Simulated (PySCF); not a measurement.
**Peak assignment**

Geometry:
```
atom   x (Å)   y (Å)   z (Å)
  C1   2.315   0.570   0.283
  C2   1.061   0.260   0.127
  C3  -0.196  -0.050  -0.027
  C4  -1.151   0.861  -0.743
  C5  -0.760  -1.335   0.506
  H6   2.656   1.124   1.152
  H7   3.065   0.285  -0.450
  H8  -0.653   1.758  -1.110
  H9  -1.965   1.161  -0.075
 H10  -1.609   0.343  -1.593
 H11  -1.565  -1.132   1.220
 H12   0.002  -1.934   1.003
 H13  -1.194  -1.928  -0.307
```

Theoretical values (PySCF 2.14.0 with density-fitted response routines): NMR shieldings at B97-2/pcSseg-2/GIAO, coordinates at the PBE0-D3(BJ)/def2-TZVP level. One computed conformer, in vacuum, relativity neglected, equivalent nuclei averaged.

δ = σ(ref) − σ, references computed at the same level: ¹³C (σref 185.38) and ¹H (σref 31.64) vs TMS.

(1) Assign these signals to the numbered atoms. ¹³C{¹H} NMR (computed): δ 221.4 (C), 102.2 (C), 75.2 (CH2), 23.1 (CH3).

(2) Assign these signals to the numbered atoms. ¹H NMR (500 MHz, computed): δ 4.74 (s, 2H), 1.76 (s, 6H).

Answers

(1) 
221.4 → C2, central carbon of an allene: the central sp carbon of an allene is among the most deshielded carbons of hydrocarbons
102.2 → C3, terminal carbon of a cumulated C=C=C unit
75.2 → C1, terminal carbon of a cumulated C=C=C unit
23.1 → C4/C5, allylic methyl carbon: a saturated carbon with 1 carbon neighbour and no heteroatom attached

(2) 
4.74 → H6/H7, hydrogen on a terminal carbon of a cumulated C=C=C unit: olefinic region
1.76 → H8/H9/H10/H11/H12/H13, hydrogen on an allylic methyl carbon: allylic position

Shifts are as computed. Against solution values, carbons near 30 ppm lie about +3 ppm off and those near 130 ppm about +7 ppm. Of 1309 compounds with measured shifts, 239 miss one by over three times the rms of a fit or turn the order of signals round; such compounds aren't used in these exercises. No couplings were computed; multiplicities are counted from neighbouring protons, with m where these are inequivalent, close in shift, in a saturated or five-membered ring or joined by F or P, and br s for small geminal =CH2 splittings.

Cost: the B97-2/pcSseg-2 NMR shielding run behind this (13 atoms in its input) took 34 s of wall time on 2 threads of Intel Xeon at 2.7 GHz, with a peak memory of 1.9 GiB. The host was shared with other jobs.
